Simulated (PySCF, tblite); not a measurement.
Isomers of C3H3F3. Method: GFN2-xTB as coded in tblite; computed harmonic values from a numerical Hessian at the method's own geometry, unscaled. Errors from tens to a few hundred cm⁻¹ against measured bands are possible. One conformer each.

Electronic energies: PBE0/pcSseg-1 single points on the GFN2-xTB geometries (PySCF, gas phase).

```csv
SMILES,"electronic energy, lowest = 0 (kJ/mol)"
F/C=C(/F)CF,53.6
F/C=C/C(F)F,1.8
C=C(F)C(F)F,11.0
F/C=C\C(F)F,0.0
FCC=C(F)F,16.2
F/C=C(\F)CF,52.9
```

Task: How do GFN2-xTB zero-point energies change the relative energies?

Result: 
| SMILES | ZPE (kJ/mol) | of it from modes above 1550 cm⁻¹ | electronic (kJ/mol) | with ZPE, lowest = 0 (kJ/mol) | lowest mode (cm⁻¹) | rings |
| --- | --- | --- | --- | --- | --- | --- |
| F/C=C\C(F)F | 144.9 | 64.9 | 0.0 | 0.0 | 39 | 0 |
| F/C=C/C(F)F | 144.3 | 64.5 | 1.8 | 1.2 | 60 | 0 |
| C=C(F)C(F)F | 143.8 | 65.4 | 11.0 | 9.8 | 24 | 0 |
| FCC=C(F)F | 145.1 | 64.5 | 16.2 | 16.4 | 52 | 0 |
| F/C=C(\F)CF | 144.3 | 64.0 | 52.9 | 52.2 | 67 | 0 |
| F/C=C(/F)CF | 144.7 | 64.4 | 53.6 | 53.3 | 40 | 0 |

The zero-point energies span 1.3 kJ/mol, from `C=C(F)C(F)F` to `FCC=C(F)F`. The order is unchanged.

Task: And how do the electronic energies of GFN2-xTB itself compare?

Result: `F/C=C\C(F)F` 6.0; `F/C=C/C(F)F` 5.1; `C=C(F)C(F)F` 11.5; `FCC=C(F)F` 0.0; `F/C=C(\F)CF` 22.9; `F/C=C(/F)CF` 22.7 kJ/mol, lowest = 0. Against the energies above, taken from the same isomer `F/C=C\C(F)F`, the largest difference is 36.9 kJ/mol.

Task: What do entropy and thermal enthalpy add at 298.15 K and 1 bar (rigid rotor, harmonic oscillator, one conformer each)?

Result: 
```
     SMILES  point group  symmetry number  S (J/(mol K))  H − H(0) (kJ/mol)  ZPE + H − H(0) − TS (kJ/mol)
F/C=C\C(F)F           Cs                1          332.1              18.18                          64.1
F/C=C/C(F)F           C1                1          331.6              18.47                          63.9
  FCC=C(F)F           C1                1          333.3              18.54                          64.3
F/C=C(\F)CF           Cs                1          332.8              18.75                          63.8
F/C=C(/F)CF           C1                1          335.1              18.67                          63.4
```

Not tabulated: `C=C(F)C(F)F` (lowest mode only 24 cm⁻¹).

Wall time of the runs with 9 atoms in the input: PBE0/pcSseg-1 NMR shielding in PySCF (6 runs), 9.9 to 45 s each. They ran on one thread of various Arm Neoverse and Intel Xeon processors (where recorded). Each time covers all that its run computed. Some hosts were shared with other jobs, which can slow a run.
